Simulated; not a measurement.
Born–Oppenheimer molecular dynamics of ClH$_{4}$NSi (7 atoms, charge 0, multiplicity 1). It starts at the highest image of a converged band. Of that band: Neighbouring images differ by up to 1.7 eV, so the band resolves the path poorly. A vibrational analysis at the climbing image gives one clearly imaginary mode, 1510i cm⁻¹: a first-order saddle point.

Method: RKS PBE0-D4/cc-pVDZ.

```
ensemble                      : NVE (velocity Verlet)
time step                     : 0.5 fs
steps asked                   : 200
starting velocities drawn for : 100 K
seed                          : 9210
```

Frames 0.5 fs apart, positions in Å.

Velocities at 40.0 fs (Å/ps):

```
Si -10.97 -4.32 3.53
H -30.64 56.47 -40.41
N 16.06 -0.88 0.21
H 11.23 28.82 -5.38
H 31.95 -8.93 -7.12
Cl 2.54 2.25 -2.07
H -19.39 -22.64 24.20
```

```xyz
7
Properties=species:S:1:pos:R:3 time_fs=40.0 energy_less_start_eV=-0.869 T=1434
Si -0.451 0.090 0.468
H 2.786 -0.753 0.851
N 2.130 -0.057 0.490
H 1.975 -0.460 -0.444
H 2.380 0.937 0.605
Cl -0.619 1.666 -1.144
H -0.069 -0.900 -0.662
7
Properties=species:S:1:pos:R:3 time_fs=40.5 energy_less_start_eV=-0.859 T=1418
Si -0.456 0.088 0.469
H 2.771 -0.724 0.832
N 2.138 -0.058 0.490
H 1.981 -0.444 -0.447
H 2.396 0.931 0.600
Cl -0.618 1.667 -1.145
H -0.079 -0.911 -0.649
7
Properties=species:S:1:pos:R:3 time_fs=41.0 energy_less_start_eV=-0.778 T=1297
Si -0.462 0.086 0.471
H 2.759 -0.697 0.816
N 2.145 -0.058 0.490
H 1.987 -0.425 -0.450
H 2.414 0.924 0.595
Cl -0.616 1.668 -1.146
H -0.089 -0.923 -0.636
7
Properties=species:S:1:pos:R:3 time_fs=41.5 energy_less_start_eV=-0.676 T=1149
Si -0.467 0.084 0.473
H 2.753 -0.675 0.807
N 2.152 -0.058 0.489
H 1.993 -0.403 -0.455
H 2.432 0.915 0.587
Cl -0.615 1.669 -1.147
H -0.101 -0.936 -0.623
7
Properties=species:S:1:pos:R:3 time_fs=42.0 energy_less_start_eV=-0.644 T=1104
Si -0.472 0.082 0.474
H 2.757 -0.663 0.804
N 2.158 -0.058 0.488
H 1.999 -0.379 -0.460
H 2.450 0.905 0.579
Cl -0.614 1.670 -1.148
H -0.112 -0.950 -0.609
7
Properties=species:S:1:pos:R:3 time_fs=42.5 energy_less_start_eV=-0.729 T=1231
Si -0.478 0.080 0.475
H 2.773 -0.660 0.810
N 2.163 -0.056 0.487
H 2.006 -0.353 -0.467
H 2.470 0.896 0.570
Cl -0.612 1.671 -1.149
H -0.124 -0.964 -0.595
7
Properties=species:S:1:pos:R:3 time_fs=43.0 energy_less_start_eV=-0.882 T=1457
Si -0.483 0.078 0.477
H 2.798 -0.668 0.822
N 2.167 -0.055 0.486
H 2.012 -0.325 -0.475
H 2.490 0.888 0.560
Cl -0.611 1.672 -1.149
H -0.136 -0.978 -0.581
7
Properties=species:S:1:pos:R:3 time_fs=43.5 energy_less_start_eV=-1.007 T=1646
Si -0.488 0.076 0.478
H 2.830 -0.682 0.840
N 2.171 -0.052 0.484
H 2.019 -0.297 -0.485
H 2.512 0.881 0.550
Cl -0.610 1.673 -1.150
H -0.149 -0.993 -0.567
7
Properties=species:S:1:pos:R:3 time_fs=44.0 energy_less_start_eV=-1.049 T=1712
Si -0.493 0.075 0.479
H 2.865 -0.698 0.859
N 2.174 -0.050 0.482
H 2.027 -0.268 -0.495
H 2.534 0.877 0.539
Cl -0.608 1.674 -1.150
H -0.161 -1.009 -0.553
7
Properties=species:S:1:pos:R:3 time_fs=44.5 energy_less_start_eV=-1.008 T=1652
Si -0.498 0.073 0.480
H 2.900 -0.715 0.879
N 2.176 -0.048 0.480
H 2.035 -0.239 -0.507
H 2.558 0.875 0.529
Cl -0.607 1.675 -1.151
H -0.174 -1.025 -0.539
7
Properties=species:S:1:pos:R:3 time_fs=45.0 energy_less_start_eV=-0.913 T=1509
Si -0.503 0.071 0.482
H 2.931 -0.730 0.897
N 2.179 -0.046 0.478
H 2.045 -0.211 -0.519
H 2.582 0.875 0.519
Cl -0.605 1.675 -1.151
H -0.187 -1.041 -0.526
7
Properties=species:S:1:pos:R:3 time_fs=45.5 energy_less_start_eV=-0.798 T=1334
Si -0.508 0.070 0.483
H 2.957 -0.741 0.912
N 2.182 -0.045 0.476
H 2.055 -0.184 -0.532
H 2.608 0.876 0.509
Cl -0.604 1.676 -1.152
H -0.200 -1.057 -0.512
```

Of the whole run (100 fs, mean temperature of the second half 927 K): The conserved energy stayed within 1.1 meV per atom of its start (net change -0.18 meV per atom), so the integration is sound. The kinetic energy rose, since the run started high on the potential surface and went downhill. It ends in pieces (ClHSi + H3N), so much of that is their flight and rotation, not heat. A run of 0.1 ps of so small a system gives no equilibrium averages. The orbitals stay closed-shell, which can raise the energy where a bond breaks towards radicals; this wasn't checked here.

Time of the run: 7.8 min on 1 thread of Arm Neoverse V1 (shared host), peak memory 0.13 GiB.
